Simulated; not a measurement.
We consider BiOI (P4/nmm, No. 129), described by r²SCANh (PAW).

The run printed, among other lines:

```
WARN output.stress: scf.exx.energy_threshold = 1e-6 eV is looser than the 6e-8 eV advised for a stress under a hybrid functional (1e-8 eV for each atom of the …
Crystal: 6 atoms, lattice volume = 146.038 Å³
Basis set: ecut = 520 eV, 3971 PW (Γ), exchange–correlation on 90×90×216 points (27 copies of the dense FFT grid, shifted against one another)
Bands: 46, of which v1, the nominal top of the filled ones, is band 38 counted from 1 (37 counted from 0)
Symmetry: 16 space group operations
Space group: P4/nmm (ITA 129), of the structure as read, at distance tolerance 5.3e-5 Å
k-points: 30 of 144
Functional: x = r2scan, c = r2scan; τ floored in thin density (d = 2e-4 eV/Å³), warm-up for x = 0.9 r2scan + 0.1 exact, c = r2scan; τ floored in thin density (d = 2e-4 eV/Å³)
SCF iter   1: F=—  HF=-41016.315656 eV  |F-HF|=—  |Δ(HF+E_count)|=         —  Δρ=5.98e-3  dr2=5.96e-2  dr2_τ=1.10e-1
SCF iter   2: F=—  HF=-41016.386514 eV  |F-HF|=—  |Δ(HF+E_count)|=   7.09e-2  Δρ=4.62e-3  dr2=1.96e-2  dr2_τ=3.88e-3
  ...
Crystal: 6 atoms, lattice volume = 146.038 Å³
Initial density: handed on by an earlier stage of this run
Functional: x = 0.9 r2scan + 0.1 exact, c = r2scan; τ floored in thin density (d = 2e-4 eV/Å³)
Crystal: 6 atoms, lattice volume = 146.038 Å³
SCF iter   3: F=—  HF=-41013.933032 eV  |F-HF|=—  |Δ(HF+E_count)|=   1.02e-8  Δρ=1.39e-6  dr2=2.13e-9  dr2_τ=1.22e-10
SCF iter   4: F=-41013.933032 eV  HF=-41013.933032 eV  |F-HF|=5.09e-11  |Δ(HF+E_count)|=  2.98e-10  Δρ=5.20e-7  dr2=1.76e-10  dr2_τ=2.18e-11
SCF 3 converged in 4 iterations: F = -41013.933032 eV  dr2 = 1.76e-10
Free energy (F): -41013.933032 eV
Internal energy: -41013.933032 eV  (E = F + TS)
E sigma→0 (E₀):  -41013.933032 eV
Fermi energy:    9.115953 eV
--- Forces (eV/Å), atoms counted from 1 ---
  atom   1  Bi     0.00000000     0.00000000    -0.23506957
  atom   2  Bi     0.00000000     0.00000000     0.23506957
  atom   3  O      0.00000000     0.00000000     0.00000000
  atom   4  O      0.00000000     0.00000000     0.00000000
  atom   5  I      0.00000000     0.00000000     0.06729440
  atom   6  I      0.00000000     0.00000000    -0.06729440
--- Stress (GPa, compression-positive) ---
        0.070126       0.000000       0.000000
        0.000000       0.070126       0.000000
        0.000000       0.000000       0.359662
  P = ⅓ Tr σ = 0.1666 GPa (1.666 kbar)
```

Q: Write an input file that produces this run.

A: This is not unique; one that fits is 
Input:
```yaml
crystal:
  lattice:
    - [3.99399, 0.0, 0.0]
    - [0.0, 3.99399, 0.0]
    - [0.0, 0.0, 9.15486]
  atoms:
    - { symbol: Bi, position: [0.5, 0.0, 0.13358] }
    - { symbol: Bi, position: [0.0, 0.5, 0.86642] }
    - { symbol: O, position: [0.5, 0.5, 0.0] }
    - { symbol: O, position: [0.0, 0.0, 0.0] }
    - { symbol: I, position: [0.5, 0.0, 0.66586] }
    - { symbol: I, position: [0.0, 0.5, 0.33414] }
basis:
  ecutwfc: 520
  ecutrho_ratio: 4
  xc_grid: 3
kpoints:
  mp_grid: { grid: [6, 6, 4] }
  band_path:
    path:
      - [0, 0, 0]
      - [0.0, 0.40625, -0.5]
      - [0.0, 0.0, 0.276042]
    npoints: 1
hamiltonian:
  xc: r2scanh
  dispersion: none
  pseudopotentials: { kind: paw }
scf:
  occupations: { method: fermi_dirac, width: 0.01 }
  convergence: { dr2_threshold: 0.0000000006 }
output:
  forces: true
  stress: true
  eigenvalues: true
  write_bands: true
```

The PAW data were made under PBE.

Note: cell and atoms aren't relaxed at this level (largest force 0.24 eV/Å).

The result took about 20 core-minutes (a rough figure).

The program is a first-principles code.
